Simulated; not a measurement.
We consider rock-salt LiI, described by LC-ωPBE (PAW).

Input:

Input:
```yaml
crystal:
  lattice:
    - [0.0, 2.9656283729, 2.9656283729]
    - [2.9656283729, 0.0, 2.9656283729]
    - [2.9656283729, 2.9656283729, 0.0]
  atoms:
    - { symbol: Li, position: [0.0, 0.0, 0.0] }
    - { symbol: I, position: [0.5, 0.5, 0.5] }
basis:
  ecutwfc: 460
  ecutrho_ratio: 4
  xc_grid: 2
kpoints:
  mp_grid: { grid: [8, 8, 8] }
hamiltonian:
  xc: lc_wpbe
  dispersion: none
  pseudopotentials: { kind: paw }
scf:
  occupations: { method: fermi_dirac, width: 0.01 }
  convergence: { dr2_threshold: 0.0000000002 }
output:
  forces: true
  stress: true
  eigenvalues: true
```

The run printed, among other lines:

```
WARN output.stress: scf.exx.energy_threshold = 1e-6 eV is looser than the 2e-8 eV advised for a stress under a hybrid functional (1e-8 eV for each atom of the …
  ...
Crystal: 2 atoms, lattice volume = 52.165 Å³
Basis set: ecut = 460 eV, 1211 PW (Γ), exchange–correlation on 60×60×60 points (8 copies of the dense FFT grid, shifted against one another)
Bands: 14, of which v1, the nominal top of the filled ones, is band 10 counted from 1 (9 counted from 0)
Symmetry: 48 space group operations
Space group: Fm-3m (ITA 225), of the structure as read, at distance tolerance 3.7e-5 Å
k-points: 29 of 512
SCF iter   1: F=—  HF=-7719.993535 eV  |F-HF|=—  |Δ(HF+E_count)|=         —  Δρ=8.84e-4  dr2=8.68e-4
SCF iter   2: F=-7719.993441 eV  HF=-7719.993410 eV  |F-HF|=3.04e-5  |Δ(HF+E_count)|=   1.25e-4  Δρ=2.75e-4  dr2=4.20e-5
Crystal: 2 atoms, lattice volume = 52.165 Å³
Initial density: handed on by an earlier stage of this run
Functional: x = pbe(κ = 0.804, μ = 0.2195149727645171) + 1 (exact − pbe) at long range (ω = 0.7558904498503081 Å⁻¹), c = pbe(β = 0.06672455060314922)
  ...
Crystal: 2 atoms, lattice volume = 52.165 Å³
SCF 3 converged in 6 iterations: F = -7718.671550 eV  dr2 = 3.53e-12
Crystal: 2 atoms, lattice volume = 52.165 Å³
SCF iter   2: F=—  HF=-7718.671551 eV  |F-HF|=—  |Δ(HF+E_count)|=   3.40e-9  Δρ=6.85e-7  dr2=2.53e-10
SCF iter   3: F=-7718.671551 eV  HF=-7718.671551 eV  |F-HF|=1.09e-11  |Δ(HF+E_count)|=  1.02e-10  Δρ=1.33e-7  dr2=2.12e-11
SCF 4 converged in 3 iterations: F = -7718.671551 eV  dr2 = 2.12e-11
Free energy (F): -7718.671551 eV
Internal energy: -7718.671551 eV  (E = F + TS)
E sigma→0 (E₀):  -7718.671551 eV
Fermi energy:    6.214550 eV
--- Forces (eV/Å), atoms counted from 1 ---
  atom   1  Li    -0.00000000     0.00000000    -0.00000000
  atom   2  I      0.00000000    -0.00000000    -0.00000000
--- Stress (GPa, compression-positive) ---
       -0.000388      -0.000000       0.000000
        0.000000      -0.000388      -0.000000
        0.000000      -0.000000      -0.000388
  P = ⅓ Tr σ = -0.0004 GPa (-0.004 kbar)
```

The PAW data were made under PBE.

The result took very roughly 100 core-seconds.
